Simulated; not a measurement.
Debugging a geometry optimisation of C3H6S2, SMILES CCC(=S)S (unnamed code through its Python package).

`run_opt.py`
```python
'''Minimum-energy structure of C3H6S2.'''

from dataclasses import dataclass
import itertools
import logging
import sys

import dft as az
from ase import Atoms
from ase.data import atomic_numbers, covalent_radii
import numpy as np

logging.basicConfig(stream=sys.stdout, format='%(name)s: %(message)s')
log = logging.getLogger('dft_job')
log.setLevel(logging.INFO)


@dataclass(frozen=True)
class Settings:
    basis_set: str = 'cc-pVDZ'
    functional: str = 'PBE0'


opts = Settings()


def main() -> None:
    atoms = Atoms(['C', 'C', 'C', 'S', 'S', 'H', 'H', 'H', 'H', 'H', 'H'], positions=[
        [-0.7336, 0.6588, 1.0017],
        [-0.2999, 0.575, -0.447],
        [0.3824, -0.7364, -0.6933],
        [-0.304, -2.0882, -1.2474],
        [2.1322, -0.7671, -0.3169],
        [-1.2937, 1.6763, 1.1328],
        [0.0782, 0.656, 1.7019],
        [-1.4441, -0.0814, 1.2367],
        [-1.1457, 0.685, -1.0865],
        [0.3822, 1.4105, -0.655],
        [2.3114, -2.0456, -0.6063],
    ])
    molecule = az.Crystal.molecule_from_ase(atoms)

    model = (
        molecule.calculation()
        .basis(gaussian=opts.basis_set)
        .functional(opts.functional)
        .spin('collinear', total=1)
    )
    symbols = [site.symbol for site in molecule.cartesian_sites]
    start = np.array([site.position_ang for site in molecule.cartesian_sites], dtype=float)
    def progress(event):
        if event['event'] == 'relax_step':
            row = event['data']
            log.info(f'step {row["step"]:3d}  E = {row["lagrangian_ev"]:.6f} eV  largest force component {row["allowed_force_max_ev_ang"]:.4f} eV/A')


    r = model.relax(force_tolerance=0.01, max_steps=30).session().plan().execute(on_event=progress).report
    end = np.array(r['positions_ang'])

    log.info(f'E = {r["free_energy_ev"]:.6f} eV = {r["free_energy_ev"] / 27.211386246:.7f} Ha')
    print('converged:', r['converged'], ' doubts:', r['published_state_doubts'] or 'none')

    # pairs closer than 1.2 times the sum of covalent radii, before or after
    radius = [covalent_radii[atomic_numbers[s]] for s in symbols]
    span = lambda where, i, j: np.linalg.norm(where[i] - where[j])
    bonded = [(i, j) for i, j in itertools.combinations(range(len(symbols)), 2) if min(span(start, i, j), span(end, i, j)) < 1.2 * (radius[i] + radius[j])]
    log.info('pair        before    after (A)')
    for i, j in bonded:
        print(f'{symbols[i]}{i}-{symbols[j]}{j}'.ljust(10), f'{span(start, i, j):8.4f} {span(end, i, j):8.4f}')

    charges = r['charge_distribution']
    dipole = np.array(charges['dipole_moment_e_ang']) * 4.803205
    log.info('dipole (D): {:.3f} {:.3f} {:.3f}, length {:.3f}'.format(*dipole, np.linalg.norm(dipole)))
    log.info('atom  Mulliken   Lowdin')
    for symbol, m, l in zip(symbols, charges['mulliken_charges_e'], charges['lowdin_charges_e']):
        log.info(f'{symbol:4s} {m:9.3f} {l:8.3f}')
    with open('c3h6s2_opt.xyz', 'w') as handle:
        handle.write(f'{len(symbols)}\nrelaxed C3H6S2\n')
        handle.writelines(f'{s:2s} {x:11.6f} {y:11.6f} {z:11.6f}\n' for s, (x, y, z) in zip(symbols, end))


if __name__ == '__main__':
    main()
```

```console
$ python run_opt.py
Traceback (most recent call last):
  File "run_opt.py", line 83, in <module>
    main()
    ~~~~^^
  File "run_opt.py", line 57, in main
    r = model.relax(force_tolerance=0.01, max_steps=30).session().plan().execute(on_event=progress).report
        ~~~~~~~~~~~~~~~~~~~~~~~~~~~~~~~~~~~~~~~~~~~~~~~~~~~~~~~^^
  ...
dft.GaussianBasisError: a molecule whose nuclei and cores have a total charge of 56 cannot have a net charge of 0 together with 1 unpaired electrons
```
(Library frames cut from the traceback.)

What is wrong, and how is it mended?

The fault: the count of unpaired electrons doesn't fit the count of electrons. The cap on steps that the faulty run carried goes too. The change:

```diff
--- before
+++ after
@@ -46,3 +46,2 @@
         .functional(opts.functional)
-        .spin('collinear', total=1)
     )
@@ -56,3 +55,3 @@
 
-    r = model.relax(force_tolerance=0.01, max_steps=30).session().plan().execute(on_event=progress).report
+    r = model.relax(force_tolerance=0.01).session().plan().execute(on_event=progress).report
     end = np.array(r['positions_ang'])
```

With that change:

```console
$ python run_opt.py
dft_job: step   1  E = -24868.018813 eV  largest force component 3.3136 eV/A
dft_job: step   2  E = -24868.236161 eV  largest force component 1.0049 eV/A
dft_job: step   3  E = -24868.238012 eV  largest force component 0.6821 eV/A
dft_job: step   4  E = -24868.199818 eV  largest force component 1.9094 eV/A
dft_job: step   5  E = -24868.275745 eV  largest force component 0.1564 eV/A
dft_job: step   6  E = -24868.277518 eV  largest force component 0.0730 eV/A
dft_job: step   7  E = -24868.278631 eV  largest force component 0.0551 eV/A
dft_job: step   8  E = -24868.280030 eV  largest force component 0.0288 eV/A
dft_job: step   9  E = -24868.280509 eV  largest force component 0.0567 eV/A
dft_job: step  10  E = -24868.280763 eV  largest force component 0.0363 eV/A
dft_job: step  11  E = -24868.280946 eV  largest force component 0.0337 eV/A
dft_job: step  12  E = -24868.280851 eV  largest force component 0.0767 eV/A
dft_job: step  13  E = -24868.281058 eV  largest force component 0.0129 eV/A
dft_job: step  14  E = -24868.281091 eV  largest force component 0.0084 eV/A
dft_job: step  15  E = -24868.281088 eV  largest force component 0.0123 eV/A
dft_job: step  16  E = -24868.281110 eV  largest force component 0.0052 eV/A
dft_job: E = -24868.281137 eV = -913.8924754 Ha
converged: True  doubts: none
dft_job: pair        before    after (A)
C0-C1        1.5145   1.5295
C0-H5        1.1688   1.1001
C0-H6        1.0721   1.1006
C0-H7        1.0526   1.0997
C1-C2        1.4987   1.5102
C1-H8        1.0660   1.1000
C1-H9        1.0984   1.1028
C2-S3        1.6142   1.6369
C2-S4        1.7901   1.7556
S4-H10       1.3230   1.3559
dft_job: dipole (D): 0.844 1.519 0.655, length 1.856
dft_job: atom  Mulliken   Lowdin
dft_job: C       -0.084    0.003
dft_job: C       -0.019   -0.076
dft_job: C       -0.235   -0.451
dft_job: S       -0.133    0.113
dft_job: S        0.045    0.345
dft_job: H        0.054    0.021
dft_job: H        0.056    0.015
dft_job: H        0.065    0.015
dft_job: H        0.074    0.027
dft_job: H        0.053    0.016
dft_job: H        0.124   -0.028
```

`c3h6s2_opt.xyz`, as written:
```text
11
relaxed C3H6S2
C    -0.796615    0.684296    0.994483
C    -0.242817    0.585984   -0.427838
C     0.407627   -0.754690   -0.673380
S    -0.433726   -2.114913   -1.021674
S     2.150794   -0.679852   -0.478579
H    -1.276809    1.662168    1.147223
H     0.003858    0.573584    1.741660
H    -1.543773   -0.103610    1.168505
H    -1.060694    0.696153   -1.155144
H     0.482035    1.397457   -0.607733
H     2.375519   -2.003679   -0.666823
```

Caveats:
- Total energies depend on the basis set; only differences at equal settings carry meaning.
- The end point is the stationary point reached from this start; no frequency run checks that it is a minimum, and the basis set is modest.
- The Löwdin charges here are taken after orthogonalising the functions within each atom; they differ from plain Löwdin charges, and their signs can be unphysical.
- Hardware and time: 110 s on 1 thread of Arm Neoverse V1, on a shared host, peak memory 0.33 GiB.
